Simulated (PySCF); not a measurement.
C₄H₁₁N.
Atom-mapped SMILES: `[CH3:1][C:2]([CH3:3])([CH3:4])[NH2:5]` (hydrogens: H6, H7, H8 on C1; H9, H10, H11 on C3; H12, H13, H14 on C4; H15, H16 on N5)

The same species was optimised twice, with GFN2-xTB and with PBE0-D3(BJ)/def2-SVP (PySCF), and the same property calculations (PySCF, gas phase) were run on both structures.

```tsv
coordinate	GFN2-xTB	PBE0-D3(BJ)/def2-SVP	change
C1–H6 (Å)	1.087	1.102	+0.015
C4–H13 (Å)	1.088	1.103	+0.015
C3–H11 (Å)	1.088	1.103	+0.015
C3–H10 (Å)	1.086	1.101	+0.015
C4–H14 (Å)	1.087	1.101	+0.014
C4–H12 (Å)	1.086	1.100	+0.014
C3–H9 (Å)	1.086	1.100	+0.014
C1–H8 (Å)	1.089	1.102	+0.013
C1–H7 (Å)	1.089	1.102	+0.013
N5–H16 (Å)	1.015	1.020	+0.005
N5–H15 (Å)	1.015	1.020	+0.005
C1–C2 (Å)	1.538	1.534	-0.004
C2–C3 (Å)	1.530	1.527	-0.003
C2–C4 (Å)	1.530	1.528	-0.002
C2–N5 (Å)	1.460	1.462	+0.002
H15–N5–H16 (°)	107.8	105.9	-1.9
C2–C1–H6 (°)	110.6	112.0	+1.4
H13–C4–H14 (°)	108.6	107.7	-0.9
H10–C3–H11 (°)	108.6	107.7	-0.9
C2–N5–H15 (°)	110.4	109.7	-0.7
C2–N5–H16 (°)	110.4	109.7	-0.7
C2–C3–H10 (°)	110.6	111.3	+0.7
C2–C4–H14 (°)	110.6	111.2	+0.6
```

Rotational constants: A = 4633, B = 4608, C = 4508 MHz (GFN2-xTB) against A = 4625, B = 4598, C = 4503 MHz (PBE0-D3(BJ)/def2-SVP). Point groups within 0.08 Å: Cs and Cs. Atoms that the bonding makes alike are paired by their places after alignment.

On the GFN2-xTB structure: HOMO (eV) -6.69 [PBE0/pcSseg-1]; LUMO (eV) 1.21 [PBE0/pcSseg-1]; dipole (D) 1.20 [PBE0/pcSseg-1]; GIAO shielding of C1/C3/C4 (mean) (ppm) 152.6 [PBE0/pcSseg-1]; GIAO shielding of C2 (ppm) 137.9 [PBE0/pcSseg-1]; GIAO shielding of N5 (ppm) 193.8 [PBE0/pcSseg-1].

**Question.** What do these properties become on the PBE0-D3(BJ)/def2-SVP structure?

**Answer.** 
| property | level | on GFN2-xTB | on PBE0-D3(BJ)/def2-SVP | change |
| --- | --- | --- | --- | --- |
| HOMO (eV) | PBE0/pcSseg-1 | -6.69 | -6.79 | -0.10 |
| LUMO (eV) | PBE0/pcSseg-1 | 1.21 | 1.16 | -0.05 |
| dipole (D) | PBE0/pcSseg-1 | 1.20 | 1.26 | +0.06 |
| energy, GFN2-xTB geometry as zero (kcal/mol) | PBE0/pcSseg-1 | 0.0 | -0.4 | -0.4 |
| GIAO shielding of C1/C3/C4 (mean) (ppm) | PBE0/pcSseg-1 | 152.6 | 150.3 | -2.3 |
| GIAO shielding of C2 (ppm) | PBE0/pcSseg-1 | 137.9 | 138.1 | +0.2 |
| GIAO shielding of N5 (ppm) | PBE0/pcSseg-1 | 193.8 | 191.3 | -2.5 |

The heavy atoms differ by 0.003 Å rms after alignment. Among all bonds C1–H6, C3–H9, C3–H10, C3–H11, C4–H12, C4–H13 and C4–H14 change most and about equally (+0.014 to +0.015 Å). Changes are differences of the printed values. Neither structure is proved a minimum here.

Conformer computed: `[CH3:1][C:2]([CH3:3])([CH3:4])[NH2:5]`: H–N5–C2–C1 -58°, H–N5–C2–C1 58°.

Wall time of the runs with 16 atoms in the input: PBE0/pcSseg-1 NMR shielding (2 runs), 9.5 to 9.6 s each; PBE0-D3(BJ)/def2-SVP geometry optimisation, 32 s. They ran on one thread (processor not recorded). The times give a sense of scale, and aren't a controlled comparison.
